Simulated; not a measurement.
# Basis-set limit of TaCH3SF2, singlet

```yaml
atoms:
  - { symbol: C, position_ang: [-0.9198, -0.0875, 0.5969] }
  - { symbol: Ta, position_ang: [0.8409, -0.0405, -0.5918] }
  - { symbol: F, position_ang: [1.9882, -1.3398, 0.1187] }
  - { symbol: F, position_ang: [0.2779, -0.2172, -2.3697] }
  - { symbol: S, position_ang: [1.6239, 1.9354, -0.2384] }
  - { symbol: H, position_ang: [-1.3996, -1.0775, 0.4830] }
  - { symbol: H, position_ang: [-0.6869, 0.0766, 1.6621] }
  - { symbol: H, position_ang: [-1.6326, 0.6933, 0.2835] }
```

RHF determinant, valence electrons correlated, core potentials past Kr. Energies in eV.

| set | X | functions | Hartree–Fock | MP2 correlation | CCSD(T) correlation | time |
| --- | --- | --- | --- | --- | --- | --- |
| def2-TZVPP | 3 | 233 | -18850.3847 | -28.1855 | -29.6945 | 6 s on 1 × NVIDIA H100 80GB HBM3 with 1 thread of AMD EPYC 7R13 Processor (Zen 3) (shared host) |
| def2-QZVPP | 4 | 412 | -18851.0110 | -30.4318 | -31.8387 | 17 s on 1 × NVIDIA H100 80GB HBM3 with 1 thread of AMD EPYC 7R13 Processor (Zen 3) (shared host) |

Hartree–Fock is taken to follow E(X) = E∞ + A·exp(−7.88·√X), correlation E(X) = E∞ + B·X^−2.97.

Cautions: no spin-orbit coupling; outer-core shells of the metal frozen.

Q: Work out the CCSD(T) energy at the limit, and how far the shortcut misses it that extrapolates MP2 and adds CCSD(T) minus MP2 from the smaller set.

A: Hartree–Fock: E∞ = E4 + 0.1377·(E4 − E3) = -18851.0972. Correlation: E∞ = E4 + 0.7407·(E4 − E3) = -33.4269 for CCSD(T) and -32.0957 for MP2. The limit is -18884.5241 eV, 1.675 eV below def2-QZVPP. The shortcut gives a correlation energy of -32.0957 + (-1.5091) = -33.6047, 178 meV lower than the direct value.

Past Ne part of the Hartree–Fock step between the two sets comes from the cores, which don't follow the formula, so the 86 meV that it adds to the total can overshoot; that part largely cancels in differences.

The exponents were fitted on light atoms, and def2 sets of heavy atoms don't grow evenly, so the limit is rough here.
